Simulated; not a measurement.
Isolated molecules relaxed with PBE0-D4/def2-TZVP; ΔE leaves out vibrations. CCSD(T)/CBS adds triple-zeta CCSD(T) − MP2 to the extrapolated MP2 energy (def2 sets, frozen cores). This one scheme is used for every species. DFT in def2-TZVPP. HSE06 is defined as in plane-wave codes. Each species was taken in one conformer, which may not be the lowest.

Reaction (substitution at a C–C bond): `C=C=CC` + `NC(O)(F)F` → `CNC(O)(F)F` + `C=C=C`

```csv
species,HSE06-D4 energy (Eh)
`C=C=CC`,-155.82827
`NC(O)(F)F`,-369.37170
`CNC(O)(F)F`,-408.63994
`C=C=C`,-116.54641
```

Task: Work out ΔE.

Result: ΔE = (-408.63994) + (-116.54641) − (-155.82827) − (-369.37170) = 0.01362 Eh = +35.8 kJ/mol. CCSD(T)/CBS gives +33.8 kJ/mol.

Task: What do rigid-rotor, harmonic-oscillator terms from PBE0-D4/def2-TZVP frequencies (298.15 K, 1 bar) make of the CCSD(T)/CBS value? (Best estimate.)

Result: the program gave: ΔZPE = -0.3 kJ/mol, ΔH = +33.3 kJ/mol, ΔS = -21 J/(mol·K), ΔG = +39.5 kJ/mol.

Largest T1 diagnostic among the species: 0.012.

At CCSD(T), def2-SVP lies −3.1 kJ/mol from the extrapolated value and def2-TZVPP −0.7 kJ/mol. Leaving LDA and LC-ωPBE aside and taking each functional with its dispersion term where it has one, the values, not all of them listed here, spread over 5.1 kJ/mol, from ωB97X-V to PBE-QIDH. LDA lies −3.3 kJ/mol from PBE without D4.

Wall times of runs on species here (7 to 11 atoms): LC-wPBE/def2-TZVPP single point (4 runs), 0.8 to 2.6 s each; PBE0-D4/def2-TZVP vibrational analysis (4 runs), 21 s to 2.6 min each. They ran on 2 to 4 threads of Arm Neoverse V1 or Intel Xeon Platinum 8488C (where recorded). Some hosts were shared with other jobs. The program was a development build.
